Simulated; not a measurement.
Spin states of [diphosphorus]+, started from a rough parent molecule geometry. Each multiplicity (2, 4) was relaxed separately from this start (or a copy with other small noise):

```xyz
2

P      0.9636     0.0118     0.0031
P     -0.9636    -0.0118    -0.0031
```

Charge 1. Energies are electronic, without zero-point terms. Only these multiplicities were tried. The multiplicity alone is fixed; the spatial state is the one that the search reached.

Task: Give the order of the spin states from PBE/6-31G (unrestricted).

Result: Doublet < quartet. The doublet lies lowest; the quartet follows 30.4 kcal/mol above it.

```csv
state,ΔE (kcal/mol),<S²>,point group,bonding,Hessian
doublet,0.0,0.75,D∞h,same bonds,minimum
quartet,30.4,3.75,D∞h,same bonds,minimum
```

- doublet: Bonds (Å): P1–P2 2.118.
- quartet: Bonds (Å): P1–P2 2.418.
